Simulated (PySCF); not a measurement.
CHCl$_{3}$, triplet, at the geometry of the source list (a higher spin typed on purpose: for a closed-shell molecule this is an excited state). Base run: HF/STO-3G (PySCF).

PySCF was given this input:
```python
from pyscf import gto, scf

mol = gto.M(
    atom='''
Cl   -0.800000    1.481100   -0.435100
C     0.002900    0.001100    0.115800
Cl   -0.902500   -1.429700   -0.405600
Cl    1.668900   -0.063700   -0.483400
H     0.030600    0.011200    1.208400
''',
    basis='sto-3g',
    charge=0,
    spin=2,
    verbose=4,
)

mf = scf.UHF(mol)
mf.kernel()
```

The base run was repeated with changes; each row names its change, and settings that it needs were set with it.

| change | ΔE vs base (mEh) | SCF cycles | <S^2> | outcome |
|---|---|---|---|---|
| base | 0.000 | 14 | 2.020 | converged |
| level_shift = 0.1 (with mf.max_cycle = 100) | 0.000 | 18 | 2.020 | converged |
| init_guess = atom | 0.000 | 14 | 2.020 | converged |
| conv_tol = 1e-11 | 0.000 | 37 | 2.020 | converged |
| level_shift = 0.3 (with mf.max_cycle = 100) | 0.000 | 21 | 2.020 | converged |
| DIIS = ADIIS | - | 50 | - | not converged |
| diis_space = 12 | 0.000 | 13 | 2.020 | converged |
| level_shift = 0.5 (with mf.max_cycle = 100) | 0.000 | 54 | 2.020 | converged |
| conv_tol = 1e-7 | -0.001 | 9 | 2.020 | converged |
| solver = newton | 0.000 | - | 2.020 | converged |
| diis = off; damp = 0.3 (with mf.diis_start_cycle = 200; with mf.max_cycle = 150) | -67.639 | 118 | 2.006 | another SCF solution |
| init_guess = huckel | -12.789 | 49 | 2.018 | another SCF solution |
| init_guess = sap | 0.000 | 14 | 2.020 | converged |

A guess, shift, damping, solver or small numerical setting can't move a converged solution much, so rows marked as another SCF solution ended in a different state.

Open shells are given as the SCF converged; they aren't shown to be the lowest states, and a large step between rows can be another state.
